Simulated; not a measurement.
A set of related cells and their volume per atom.

Cell A: Nb (bcc, Im-3m), 1 atom in the cell; spin state with PBE: run without spin, k-point mesh 26×26×26 on the run's own vectors.
```
CELL_PARAMETERS angstrom
     -1.65571     1.65571     1.65571
      1.65571    -1.65571     1.65571
      1.65571     1.65571    -1.65571
ATOMIC_POSITIONS crystal
  Nb 0.00000 0.00000 0.00000
```

Cell B: Nb (diamond, Fd-3m), 2 atoms in the cell; this is a structure built by hand that this text hasn't matched to a measured one; spin state with PBE: run without spin, k-point mesh 18×18×18 on the run's own vectors.
```
Nb
1.0
    0.00000     2.95760     2.95760
    2.95760     0.00000     2.95760
    2.95760     2.95760     0.00000
Nb
2
Direct
  0.00000   0.00000   0.00000
  0.25000   0.25000   0.25000
```

Plane-wave PAW calculations with the program, its default PAW set. Each column's cells are at rest at that level. The structures are the rest points that the relaxations reached, not proven lowest. The meshes named are those of the closing points.

Values (Å³):

```tsv
system	PBE	r2SCAN (own geometry)
A	18.16	18.04
B	25.87	25.16
```

With PBE the value of B exceeds that of A by 7.71 Å³. With r2SCAN (own geometry) the value of B exceeds that of A by 7.12 Å³.
